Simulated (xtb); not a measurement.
xtb input (GFN2-xTB):

```bash
xtb mol.xyz --gfn 2 --sp --chrg 0 --uhf 0
```
mol.xyz:
```
2

Li    -0.00000000    -0.00000000    -1.17116215
F      0.00000000     0.00000000     0.39038738
```

End of the output:

```
         :::::::::::::::::::::::::::::::::::::::::::::::::::::
         ::                     SUMMARY                     ::
         :::::::::::::::::::::::::::::::::::::::::::::::::::::
         :: total energy              -5.080102854536 Eh    ::
         :: gradient norm              0.015069074049 Eh/a0 ::
         :: HOMO-LUMO gap              4.975725870797 eV    ::
         ::.................................................::
         :: SCC energy                -5.093440806647 Eh    ::
         :: -> isotropic ES            0.074920717507 Eh    ::
         :: -> anisotropic ES          0.005481916931 Eh    ::
         :: -> anisotropic XC         -0.001840221292 Eh    ::
         :: -> dispersion             -0.000171520240 Eh    ::
         :: repulsion energy           0.013337952111 Eh    ::
         :: add. restraining           0.000000000000 Eh    ::
         :: total charge               0.000000000000 e     ::
         :::::::::::::::::::::::::::::::::::::::::::::::::::::

           -------------------------------------------------
          |                Property Printout                |
           -------------------------------------------------

    * Orbital Energies and Occupations

         #    Occupation            Energy/Eh            Energy/eV
      -------------------------------------------------------------
         1        2.0000           -0.6796965             -18.4955
         2        2.0000           -0.3984054             -10.8412
         3        2.0000           -0.3984014             -10.8411
         4        2.0000           -0.3984014             -10.8411 (HOMO)
         5                         -0.2155469              -5.8653 (LUMO)
         6                         -0.0607735              -1.6537
         7                         -0.0607735              -1.6537
         8                          0.2337512               6.3607
      -------------------------------------------------------------
                  HL-Gap            0.1828546 Eh            4.9757 eV
             Fermi-level           -0.3069742 Eh           -8.3532 eV

     #   Z          covCN         q      C6AA      α(0)
     1   3 Li       0.604     0.589    79.368    32.150
     2   9 F        0.604    -0.589    16.203     4.748

 Mol. C6AA /au·bohr⁶  :        135.327404
 Mol. C8AA /au·bohr⁸  :       7707.144759
 Mol. α(0) /au        :         36.897914

Wiberg/Mayer (AO) data.
largest (>0.10) Wiberg bond orders for each atom

 ---------------------------------------------------------------------------
     #   Z sym  total        # sym  WBO       # sym  WBO       # sym  WBO
 ---------------------------------------------------------------------------
     1   3 Li   0.756 --     2 F    0.756
     2   9 F    0.756 --     1 Li   0.756
 ---------------------------------------------------------------------------

Topologies differ in total number of bonds
Note: The following floating-point exceptions are signalling: IEEE_DENORMAL
normal termination of xtb
Writing topology from bond orders to xtbtopo.mol

molecular dipole:
                 x           y           z       tot (Debye)
 q only:        0.000       0.000      -1.738
   full:        0.000       0.000      -2.443       6.209
molecular quadrupole (traceless):
                xx          xy          yy          xz          yz          zz
 q only:       -1.282       0.000      -1.282       0.000       0.000       2.565
  q+dip:       -2.772       0.000      -2.772      -0.000      -0.000       5.544
   full:       -2.104       0.000      -2.104      -0.000      -0.000       4.207

           -------------------------------------------------
          | TOTAL ENERGY               -5.080102854536 Eh   |
          | GRADIENT NORM               0.015069074049 Eh/α |
          | HOMO-LUMO GAP               4.975725870797 eV   |
           -------------------------------------------------

------------------------------------------------------------------------
------------------------------------------------------------------------
 total:
 SCF:
```
